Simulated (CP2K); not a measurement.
# C2H3FO2 (SMILES O=COCF): a first try and a second

Aim: energy and forces of C2H3FO2 at PDG.

The calculation is run with CP2K 2026.2.

3 further runs of the same task are left out: 1 that didn't finish, 2 set aside as unsound or not needed.

## (1) The molecule

The species is C2H3FO2 (8 atoms), meant as a singlet with charge 0. As SMILES, `O=COCF`. The coordinates come from a PBE0-D4/def2-TZVP relaxation. This is one conformer, not always the lowest.

Bond lengths: O1–C2 1.196 Å, C2–O3 1.334 Å, O3–C4 1.414 Å, C4–F5 1.349 Å, C2–H6 1.098 Å, C4–H7 1.092 Å, C4–H8 1.092 Å. Angles: O1–C2–O3 125.2°, C2–O3–C4 115.0°, O3–C4–F5 105.8°, O1–C2–H6 125.4°, O3–C2–H6 109.4°, O3–C4–H7 110.1°, O3–C4–H8 110.1°, F5–C4–H7 109.7°, F5–C4–H8 109.7°, H7–C4–H8 111.4°.

## (2) Try one

File qs.inp:

```
&force_eval
 method QUICKSTEP
 &dft
  charge 1
  multiplicity 1
  &qs
   method PDG
   eps_default 1.0E-10
   &se
    &coulomb
     cutoff [angstrom] 50
     rc_range [angstrom] 0
    &end coulomb
    &exchange
     cutoff [angstrom] 50
     rc_range [angstrom] 0
    &end exchange
   &end se
  &end qs
  &poisson
   periodic NONE
   poisson_solver ANALYTIC
  &end poisson
  &scf
   scf_guess ATOMIC
   eps_scf 1.0E-06
   max_scf 150
   added_mos 2
   &diagonalization
    algorithm STANDARD
   &end diagonalization
   &mixing
    method DIRECT_P_MIXING
    alpha 0.4
   &end mixing
  &end scf
  &print
   &moments
    periodic F
    reference COM
    max_moment 1
   &end moments
   &mo ON
    energies T
    occupation_numbers T
    ndigits 6
    &each
     qs_scf 0
    &end each
    add_last NUMERIC
   &end mo
   &hirshfeld OFF
   &end hirshfeld
  &end print
 &end dft
 &subsys
  &cell
   abc [angstrom] 9.7 10.3 11.9
   periodic NONE
  &end cell
  &coord
   O      5.611450     4.265800     7.653850
   C      5.425750     5.386600     7.281150
   O      5.008550     5.731900     6.062450
   C      4.783950     4.651300     5.178150
   F      4.391250     5.206200     4.012850
   H      5.571650     6.291100     7.887150
   H      5.709950     4.092300     5.026650
   H      3.990050     4.008900     5.565750
  &end coord
 &end subsys
 &print
  &forces ON
  &end forces
 &end print
&end force_eval

&global
 project qs
 run_type ENERGY_FORCE
 print_level MEDIUM
&end global
```

Launch:

```sh
$ OMP_NUM_THREADS=1 cp2k.psmp -i qs.inp > qs.out 2>&1
```

Standard output:

```text
CP2K| version string:                                       CP2K version 2026.2
 CP2K| Input file name                                                    qs.inp

 GLOBAL| Basis set file name                                           BASIS_SET
 GLOBAL| Potential file name                                           POTENTIAL
 GLOBAL| Coordinate file name                                      __STD_INPUT__
 GLOBAL| Method name                                                        CP2K
 GLOBAL| Project name                                                         qs
 GLOBAL| Run type                                                   ENERGY_FORCE
 GLOBAL| FFT library                                                       FFTW3
 GLOBAL| Diagonalization library                                       ScaLAPACK
 GLOBAL| Global print level                                               MEDIUM
 GLOBAL| Total number of message passing processes                             1
 GLOBAL| Number of threads for this process                                    1
 GLOBAL| CPU model name                                                  UNKNOWN

 CELL| Volume [angstrom^3]:                                          1188.929000
 CELL| Vector a [angstrom]:       9.700     0.000     0.000   |a| =     9.700000
 CELL| Vector b [angstrom]:       0.000    10.300     0.000   |b| =    10.300000
 CELL| Vector c [angstrom]:       0.000     0.000    11.900   |c| =    11.900000
 CELL| Angle (b,c), alpha [degree]:                                    90.000000
 CELL| Angle (a,c), beta  [degree]:                                    90.000000
 CELL| Angle (a,b), gamma [degree]:                                    90.000000
 CELL| Numerically orthorhombic:                                             YES
 CELL| Periodicity                                                          NONE

 GENERATE|  Preliminary Number of Bonds generated:                             0
 GENERATE|  Achieved consistency in connectivity generation.

                                   2008 - 2015

 SEMIEMPIRICAL|                             Coulomb Integral cutoff/taper values
 SEMIEMPIRICAL| Cutoff [a.u.]                                             94.486
 SEMIEMPIRICAL| Taper  [a.u.]                                             94.486
 SEMIEMPIRICAL| Range  [a.u.]                                              0.000

 SEMIEMPIRICAL|                            Exchange Integral cutoff/taper values
 SEMIEMPIRICAL| Cutoff [a.u.]                                             94.486
 SEMIEMPIRICAL| Taper  [a.u.]                                             94.486
 SEMIEMPIRICAL| Range  [a.u.]                                              0.000

 *******************************************************************************
 *   ___                                                                       *
 *  /   \                                                                      *
 * [ABORT]                                                                     *
 *  \___/            Use the LSD option for an odd number of electrons         *
 *    |                                                                        *
 *  O/|                                                                        *
 * /| |                                                                        *
 * / \                                                   qs_environment.F:2033 *
 *******************************************************************************

 ===== Routine Calling Stack =====

            2 qs_init_subsys
            1 CP2K

Program received signal SIGABRT: Process abort signal.

Backtrace for this error:
#0  0x46c6c88ff957 in ???
#1  0x46c6e91b4cac in __pthread_kill_implementation
#2  0x46c6e915bfb7 in raise
#3  0x46c6e9145d37 in abort
#4  0x46c6c8fd2d83 in ???
#5  0x46c6c8fd4297 in ???
#6  0x46c6c8fd4497 in ???
#7  0x46c6c8ba2323 in ???
#8  0x46c6c8ba5af3 in ???
#9  0x46c6c89a546f in ???
#10  0x46c6c9286783 in ???
#11  0x46c6c9289d0b in ???
#12  0x46c6c89a0db3 in ???
#13  0x46c6c899ef13 in ???
#14  0x46c6e9146573 in __libc_start_call_main
#15  0x46c6e9146657 in __libc_start_main_impl
#16  0x46c6c899f06f in ???
#17  0xffffffffffffffff in ???
```

Wall time 0.36 s (1 thread of Arm Neoverse N1, shared host); peak memory 0.13 GiB.

## (3) Reading the log

The job broke off with an error.

The log says `\___/            Use the LSD option for an odd number of electrons`. Cause: the electron count doesn't fit the spin or reference typed: an even count needs an odd multiplicity, an odd count an even one. To mend it: charge 0 in place of 1. That is the species meant; for the charge typed, the multiplicity would have to change.

## (4) Try two

File molecule.inp:

```
&FORCE_EVAL
  METHOD Quickstep
  &DFT
    &QS
      METHOD PDG
      EPS_DEFAULT 1.0E-10
      &SE
        &COULOMB
          CUTOFF [angstrom] 50
          RC_RANGE [angstrom] 0
        &END COULOMB
        &EXCHANGE
          CUTOFF [angstrom] 50
          RC_RANGE [angstrom] 0
        &END EXCHANGE
      &END SE
    &END QS
    &POISSON
      PERIODIC NONE
      POISSON_SOLVER ANALYTIC
    &END POISSON
    &SCF
      SCF_GUESS ATOMIC
      EPS_SCF 1.0E-06
      MAX_SCF 150
      ADDED_MOS 2
      EPS_DIIS 1
      &DIAGONALIZATION
        ALGORITHM STANDARD
      &END DIAGONALIZATION
      &MIXING
        METHOD DIRECT_P_MIXING
        ALPHA 0.4
      &END MIXING
    &END SCF
    &PRINT
      &MOMENTS
        PERIODIC F
        REFERENCE COM
        MAX_MOMENT 1
      &END MOMENTS
      &MO ON
        ENERGIES T
        OCCUPATION_NUMBERS T
        NDIGITS 6
        &EACH
          QS_SCF 0
        &END EACH
        ADD_LAST NUMERIC
      &END MO
      &HIRSHFELD OFF
      &END HIRSHFELD
    &END PRINT
  &END DFT
  &SUBSYS
    &CELL
      ABC 9.7 10.3 11.9
      PERIODIC NONE
    &END CELL
    &COORD
      O      5.611450     4.265800     7.653850
      C      5.425750     5.386600     7.281150
      O      5.008550     5.731900     6.062450
      C      4.783950     4.651300     5.178150
      F      4.391250     5.206200     4.012850
      H      5.571650     6.291100     7.887150
      H      5.709950     4.092300     5.026650
      H      3.990050     4.008900     5.565750
    &END COORD
  &END SUBSYS
  &PRINT
    &FORCES ON
    &END FORCES
  &END PRINT
&END FORCE_EVAL

&GLOBAL
  PROJECT_NAME molecule
  RUN_TYPE ENERGY_FORCE
  PRINT_LEVEL MEDIUM
&END GLOBAL
```

Launch:

```sh
$ OMP_NUM_THREADS=1 cp2k.psmp -i molecule.inp > molecule.out 2>&1
```

Standard output:

```text
CP2K| version string:                                       CP2K version 2026.2
[...]
 GLOBAL| Method name                                                        CP2K
[...]
 GLOBAL| Run type                                                   ENERGY_FORCE
[...]
                             - Atoms:                                          8
[...]
                             - Spherical basis functions:                     23
[...]
 Number of electrons:                                                         30
[...]
     1 P_Mix/Diag. 0.40E+00    0.0     0.71370938       -42.0482171304 -4.20E+01
[...]
    15 DIIS/Diag.  0.92E-07    0.0     0.00000020       -48.6702122852 -1.34E-12
  *** SCF run converged in    15 steps ***
  Core-core repulsion energy [eV]:                           2299.80907469906606
  Core Hamiltonian energy [eV]:                             -2186.05960321844714
  Two-electron integral energy [eV]:                        -2876.26660070395201
  Electronic energy [eV]:                                   -3624.19290357042337
  Total energy [eV]:                                        -1324.38382887135731
  Atomic reference energy [eV]:                              1320.63649133660601
  Heat of formation [kcal/mol]:                               -86.41566330909778
[...]
 SE_DIPOLE| Moment [Debye]         -0.12026393      -0.64630110      -0.53435490
 SE_DIPOLE| Derivative [a.u.]       0.00000000       0.00000000       0.00000000
 ENERGY| Total FORCE_EVAL ( QS ) energy [hartree]            -48.670212285152274
 FORCES| Atomic forces [hartree/bohr]
 FORCES|   Atom     x               y               z               |f|
 FORCES|      1  3.87099638E-03 -4.04171549E-02  4.96720603E-03   4.09048183E-02
 FORCES|      2  5.22155424E-03  4.23189704E-02  2.33988841E-02   4.86381297E-02
 FORCES|      3 -5.81792157E-03  5.06490405E-03 -1.71736493E-02   1.88264627E-02
 FORCES|      4  1.34622693E-02 -2.66679505E-02  3.93795171E-02   4.94283182E-02
 FORCES|      5 -1.59198654E-02  3.22685090E-02 -4.58070995E-02   5.82493704E-02
 FORCES|      6 -3.00696952E-04  8.14003540E-03  5.86033691E-04   8.16664132E-03
 FORCES|      7  7.29726366E-03 -1.00928668E-02 -5.20168875E-03   1.34971694E-02
 FORCES|      8 -7.81359967E-03 -1.06144467E-02 -1.49203255E-04   1.31810880E-02
 FORCES| Sum     2.77555756E-17 -1.11022302E-16  9.93996552E-16
 FORCES| Total atomic force                                       1.00056258E-15
[...]
```

Run time: 0.45 s. Hardware: 1 thread of Arm Neoverse N1, shared host; peak memory 0.14 GiB.

## (5) Outcome

At PDG:

| quantity | value |
| --- | --- |
| total energy | -48.67021 Eh |
| dipole moment (of the density that the program reports) | 0.85 D |
| HOMO energy (Hartree–Fock orbitals) | -11.81 eV |
| LUMO energy (Hartree–Fock orbitals) | 0.76 eV |
| HOMO–LUMO gap (Hartree–Fock orbitals) | 12.57 eV |
| heat of formation at this unrelaxed shape | -86.4 kcal/mol |
| largest force on an atom | 2.995 eV/Å |

The largest force is 3.00 eV/Å: the shape isn't a stationary point for this species at this level.
